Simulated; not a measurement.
# C5H11N (cyclopentylamine) at CCSD/6-31G(d) (spherical functions)

Aim: the energy change on altering one bond length of C5H11N (cyclopentylamine) at CCSD/6-31G* (spherical functions), from 2 runs. 

The calculation is run with an electronic-structure code.

39 further runs of the same task are left out: 39 set aside as unsound or not needed. Runs told in other sessions of the task aren't counted.

## (1) The structure to begin with

The species is C5H11N (17 atoms), meant as a singlet with charge 0. SMILES: `NC1CCCC1`. The shape is that of a PBE0-D4/def2-TZVP optimisation. This is one conformer, not always the lowest.

Some bond lengths: N1–C2 1.449 Å, C2–C3 1.530 Å, C3–C4 1.525 Å, C4–C5 1.547 Å, C2–C6 1.526 Å, C5–C6 1.536 Å, N1–H7 1.013 Å, N1–H8 1.014 Å, C2–H9 1.098 Å, C3–H10 1.097 Å, C3–H11 1.093 Å, C4–H12 1.094 Å, C4–H13 1.092 Å, C5–H14 1.092 Å, C5–H15 1.092 Å, C6–H16 1.096 Å. Some angles: N1–C2–C3 118.3°, N1–C2–C6 112.2°, C3–C2–C6 102.3°, C2–C3–C4 103.5°, C3–C4–C5 105.0°, C4–C5–C6 105.9°, C2–C6–C5 105.5°, N1–C2–H9 107.1°, C3–C2–H9 108.0°, C6–C2–H9 108.5°.

## (2) A single-point energy at CCSD/6-31G(d) (spherical functions)

Contents of input.yaml:

```yaml
crystal:
  periodic: [false, false, false]
  atoms:
    - {symbol: "N", position_ang: [0.078430, -1.999880, 1.073150]}
    - {symbol: C, position_ang: [0.284580, -0.628120, 0.655630]}
    - {symbol: C, position_ang: [0.798810, -0.371370, -0.762480]}
    - {symbol: C, position_ang: [0.561930, 1.121590, -0.962150]}
    - {symbol: C, position_ang: [-0.726990, 1.432220, -0.165450]}
    - {symbol: C, position_ang: [-1.006610, 0.184610, 0.686010]}
    - {symbol: H, position_ang: [0.946390, -2.520460, 1.038300]}
    - {symbol: H, position_ang: [-0.568200, -2.461000, 0.442180]}
    - {symbol: H, position_ang: [0.996070, -0.178700, 1.361310]}
    - {symbol: H, position_ang: [0.191390, -0.957200, -1.464080]}
    - {symbol: H, position_ang: [1.841340, -0.669270, -0.902090]}
    - {symbol: H, position_ang: [1.402910, 1.685630, -0.548810]}
    - {symbol: H, position_ang: [0.483790, 1.402360, -2.014090]}
    - {symbol: H, position_ang: [-1.564690, 1.649430, -0.831030]}
    - {symbol: H, position_ang: [-0.591440, 2.317620, 0.459040]}
    - {symbol: H, position_ang: [-1.800200, -0.419720, 0.231070]}
    - {symbol: H, position_ang: [-1.327510, 0.412290, 1.703480]}
basis:
  gaussian:
    orbitals: 6-31G_st_-spherical.json
correlation:
  method: ccsd
  frozen_orbitals: {C: 1, H: 0, "N": 1}
accuracy: high
scf:
  omitted_lower_state_checks: [cluster_reference, increment]
```

The basis set 6-31G* is read from a file made from the Basis Set Exchange's data (not shown).

The run is started by

```sh
dft run input.yaml --threads 1 --pin off --max-ram 3480MiB --events-out events.jsonl --progress --plain --runs-dir runs
```

The log of the run:

```text
Warning: RAYON_NUM_THREADS=1 ignored (pool sized by the plan → 1); use --threads N
Functional definition: HF
  name "HF"
  exchange = exact_x
  correlation = 0
these checks for a lower state are left out or cut short: cluster_reference, increment
2794 factors; integrals over basis functions are off by at most 3.3e-9 eV
mean field evaluation 1: about -6804.3924 eV, gradient 3.5e1 eV
mean field evaluation 2: about -6804.3906 eV, gradient 3.5e1 eV
mean field evaluation 4: about -6807.7908 eV, gradient 3.9e0 eV
mean field evaluation 8: about -6807.8342 eV, gradient 8.7e-5 eV
mean field -6807.83423385 eV, -250.1832935784 hartree, gradient 1.6e-8 eV, S^2 0.000000; 0 other end points of the search recorded, 0 dependent functions left out
6 core orbitals not correlated: weight in the atoms' cores, before any rotation towards them, 1.000 or more for the frozen orbitals, at most 0.000 for the correlated occupied ones
reference -6807.83423385 eV, -250.1832935784 hartree; 18, 18 occupied and 82, 82 virtual orbitals, 2794 factors
second order -22.00923458 eV of doubles, -0.00000000 eV of singles
cycle   1  -23.06393183 eV  change    -1.1e0 eV  update   9.4e-2
cycle   2  -23.68159363 eV  change   -6.2e-1 eV  update   2.7e-2
cycle   3  -23.77607783 eV  change   -9.4e-2 eV  update   9.6e-3
cycle   4  -23.77948003 eV  change   -3.4e-3 eV  update   2.4e-3
cycle   5  -23.78094591 eV  change   -1.5e-3 eV  update   7.2e-4
cycle   6  -23.78115468 eV  change   -2.1e-4 eV  update   2.1e-4
cycle   7  -23.78109477 eV  change    6.0e-5 eV  update   8.0e-5
cycle   8  -23.78109064 eV  change    4.1e-6 eV  update   3.1e-5
cycle   9  -23.78109065 eV  change   -1.5e-8 eV  update   1.2e-5
cycle  10  -23.78108396 eV  change    6.7e-6 eV  update   4.1e-6
cycle  11  -23.78108427 eV  change   -3.1e-7 eV  update   1.4e-6
cycle  12  -23.78108527 eV  change   -1.0e-6 eV  update   4.1e-7
cycle  13  -23.78108562 eV  change   -3.4e-7 eV  update   1.5e-7
cycle  14  -23.78108578 eV  change   -1.7e-7 eV  update   6.2e-8
cycle  15  -23.78108583 eV  change   -5.0e-8 eV  update   3.6e-8
cycle  16  -23.78108585 eV  change   -1.5e-8 eV  update   2.6e-8
cycle  17  -23.78108584 eV  change    1.2e-8 eV  update   1.2e-7
cycle  18  -23.78108585 eV  change   -1.0e-8 eV  update   2.4e-8
cycle  19  -23.78108585 eV  change   -4.9e-9 eV  update   5.2e-9
cycle  20  -23.78108585 eV  change  -8.8e-10 eV  update   1.7e-9
Total energy: -6831.61531971 eV, -251.0572323641 hartree
Checks for a lower state left out: cluster_reference, increment
```

It took 45 s on 1 thread of Arm Neoverse V2, shared host; peak memory 1 GiB.

## (3) The distorted shape

Contents of in.yaml:

```yaml
crystal:
  periodic: [false, false, false]
  atoms:
    - {symbol: "N", position_ang: [0.016589, -2.411383, 1.198398]}
    - {symbol: C, position_ang: [0.284580, -0.628120, 0.655630]}
    - {symbol: C, position_ang: [0.798810, -0.371370, -0.762480]}
    - {symbol: C, position_ang: [0.561930, 1.121590, -0.962150]}
    - {symbol: C, position_ang: [-0.726990, 1.432220, -0.165450]}
    - {symbol: C, position_ang: [-1.006610, 0.184610, 0.686010]}
    - {symbol: H, position_ang: [0.884549, -2.931963, 1.163548]}
    - {symbol: H, position_ang: [-0.630041, -2.872503, 0.567428]}
    - {symbol: H, position_ang: [0.996070, -0.178700, 1.361310]}
    - {symbol: H, position_ang: [0.191390, -0.957200, -1.464080]}
    - {symbol: H, position_ang: [1.841340, -0.669270, -0.902090]}
    - {symbol: H, position_ang: [1.402910, 1.685630, -0.548810]}
    - {symbol: H, position_ang: [0.483790, 1.402360, -2.014090]}
    - {symbol: H, position_ang: [-1.564690, 1.649430, -0.831030]}
    - {symbol: H, position_ang: [-0.591440, 2.317620, 0.459040]}
    - {symbol: H, position_ang: [-1.800200, -0.419720, 0.231070]}
    - {symbol: H, position_ang: [-1.327510, 0.412290, 1.703480]}
basis:
  gaussian: {orbitals: 6-31G_st_-spherical.json}
correlation: {method: ccsd, frozen_orbitals: {C: 1, H: 0, "N": 1}}
scf: {omitted_lower_state_checks: [cluster_reference, increment]}
accuracy: high
```

The basis set 6-31G* is read from a file made from the Basis Set Exchange's data (not shown).

The run is started by

```sh
dft run in.yaml --threads 1 --pin off --max-ram 3480MiB --events-out events.jsonl --progress --plain --runs-dir runs
```

The log of the run:

```text
Warning: RAYON_NUM_THREADS=1 ignored (pool sized by the plan → 1); use --threads N
[... 4 set-up lines as earlier in the session ...]
these checks for a lower state are left out or cut short: cluster_reference, increment
2781 factors; integrals over basis functions are off by at most 4.1e-9 eV
mean field evaluation 1: about -6802.5103 eV, gradient 3.6e1 eV
mean field evaluation 2: about -6802.5075 eV, gradient 3.6e1 eV
mean field evaluation 4: about -6806.0243 eV, gradient 4.6e0 eV
mean field evaluation 8: about -6806.0886 eV, gradient 4.2e-4 eV
mean field -6806.08862797 eV, -250.1191437454 hartree, gradient 2.5e-8 eV, S^2 0.000000; 0 other end points of the search recorded, 0 dependent functions left out
6 core orbitals not correlated: weight in the atoms' cores, before any rotation towards them, 1.000 or more for the frozen orbitals, at most 0.000 for the correlated occupied ones
reference -6806.08862797 eV, -250.1191437454 hartree; 18, 18 occupied and 82, 82 virtual orbitals, 2781 factors
second order -22.21708429 eV of doubles, -0.00000000 eV of singles
cycle   1  -23.21672822 eV  change    -1.0e0 eV  update   1.0e-1
cycle   2  -23.88124058 eV  change   -6.6e-1 eV  update   3.2e-2
cycle   3  -24.01321915 eV  change   -1.3e-1 eV  update   1.3e-2
cycle   4  -24.01788636 eV  change   -4.7e-3 eV  update   3.9e-3
cycle   5  -24.02013730 eV  change   -2.3e-3 eV  update   1.8e-3
cycle   6  -24.02011249 eV  change    2.5e-5 eV  update   8.2e-4
cycle   7  -24.01972343 eV  change    3.9e-4 eV  update   3.8e-4
cycle   8  -24.01974411 eV  change   -2.1e-5 eV  update   1.5e-4
cycle   9  -24.01975263 eV  change   -8.5e-6 eV  update   4.5e-5
cycle  10  -24.01973058 eV  change    2.2e-5 eV  update   1.7e-5
cycle  11  -24.01974062 eV  change   -1.0e-5 eV  update   6.9e-6
cycle  12  -24.01974483 eV  change   -4.2e-6 eV  update   2.2e-6
cycle  13  -24.01974732 eV  change   -2.5e-6 eV  update   8.3e-7
cycle  14  -24.01974830 eV  change   -9.8e-7 eV  update   2.9e-7
cycle  15  -24.01974851 eV  change   -2.2e-7 eV  update   1.3e-7
cycle  16  -24.01974855 eV  change   -3.6e-8 eV  update   6.6e-8
cycle  17  -24.01974857 eV  change   -2.4e-8 eV  update   3.8e-8
cycle  18  -24.01974857 eV  change    4.2e-9 eV  update   2.8e-8
cycle  19  -24.01974830 eV  change    2.7e-7 eV  update   1.4e-7
cycle  20  -24.01974830 eV  change   9.4e-11 eV  update   3.1e-8
cycle  21  -24.01974827 eV  change    2.4e-8 eV  update   8.8e-9
cycle  22  -24.01974827 eV  change    4.0e-9 eV  update   3.3e-9
cycle  23  -24.01974827 eV  change    1.7e-9 eV  update   1.1e-9
Total energy: -6830.10837624 eV, -251.0018532131 hartree
Checks for a lower state left out: cluster_reference, increment
```

It took 50 s on 1 thread of Arm Neoverse V2, shared host; peak memory 1 GiB.

## (4) Summary of results

At CCSD/6-31G* (spherical functions), 6 core orbitals frozen:

| quantity | value |
| --- | --- |
| first shape: total energy | -251.05723 Eh |
| first shape: correlation energy (6 core orbitals frozen) | -873.9 mEh |
| first shape: T1 diagnostic | 0.008 |
| distorted shape: total energy | -251.00185 Eh |
| distorted shape: correlation energy (6 core orbitals frozen) | -882.7 mEh |
| distorted shape: T1 diagnostic | 0.010 |
| energy change with the N1–C2 bond stretched from 1.449 to 1.883 Å | 1.507 eV |

What this shows: With the N1–C2 bond stretched from 1.449 to 1.883 Å the energy rises by 1.51 eV (35 kcal/mol). The first shape isn't relaxed at this level, so the change isn't measured from a minimum.
